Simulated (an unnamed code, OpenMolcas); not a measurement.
## A small benchmark: dipole moment

6 molecules of light elements (H to F); the dipole moment in D, computed less measured. Shapes, held fixed at every level: PBE0-D4/def2-TZVP. No vibrational averaging. Dipoles are compared by magnitude; molecules under 1 D, whose direction can flip, are left out. Programs: unnamed code, OpenMolcas 26.06. Measured values: NIST CCCBDB.

Levels: A = HF/STO-3G; B = PBE-D4/def2-TZVPP; C = r2SCAN-D4/def2-TZVPP; D = B3LYP/6-31G* (Cartesian functions).

```csv
molecule,measured,A,B,C,D
HF (hydrogen fluoride),1.82,-0.53,-0.02,+0.02,+0.02
HCN (hydrogen cyanide),2.98,-0.52,-0.06,+0.04,-0.08
NOF (nitrosyl fluoride),1.81,-1.44,-0.55,-0.48,-0.70
CH2F2 (difluoromethane),1.97,-0.70,-0.25,-0.17,-0.28
C2HF3 (trifluoroethylene),1.40,-0.57,-0.31,-0.26,-0.29
C3H4O (SMILES O=C1CC1),2.67,-0.97,+0.10,+0.22,+0.06
```

**Question.** Which level does best on this set, which worst, and which err to one side?

**Answer.** 
```json
{"level": "HF/STO-3G", "kind": "Hartree–Fock", "mean error": "-0.788", "mean absolute error": "0.788", "worst case": "NOF"}
{"level": "PBE-D4/def2-TZVPP", "kind": "GGA", "mean error": "-0.182", "mean absolute error": "0.215", "worst case": "NOF"}
{"level": "r2SCAN-D4/def2-TZVPP", "kind": "meta-GGA", "mean error": "-0.105", "mean absolute error": "0.198", "worst case": "NOF"}
{"level": "B3LYP/6-31G* (Cartesian functions)", "kind": "global hybrid", "mean error": "-0.212", "mean absolute error": "0.238", "worst case": "NOF"}
```

On this set r2SCAN-D4/def2-TZVPP has the smallest mean absolute error and HF/STO-3G the largest. HF/STO-3G is too low in 6 of 6; PBE-D4/def2-TZVPP is too low in 5 of 6; B3LYP/6-31G* (Cartesian functions) is too low in 4 of 6. The tabulated values of NOF, C2HF3 are in doubt (older tables, estimates, or at odds with other calculations) and kept here. Over the 4 molecules whose values aren't doubted the mean absolute errors are A 0.680; B 0.108; C 0.113; D 0.110. The smallest two are near a tie. The set is small.

Wall time of the runs: PBE-D4/def2-TZVPP single point in the unnamed code (6 runs, 2 to 8 atoms), 0.2 to 1.2 s each on 2 to 4 threads; r2SCAN-D4/def2-TZVPP single point in the unnamed code (6 runs, 2 to 8 atoms), 0.5 to 2.2 s each on 2 to 4 threads; PBE0-D4/def2-TZVP vibrational analysis in the unnamed code (6 runs, 2 to 8 atoms), 1.2 to 42 s each on 2 to 4 threads. They ran on various AMD EPYC, Arm Neoverse and Intel Xeon processors (where recorded). Some hosts were shared, and the unnamed code was a development build.
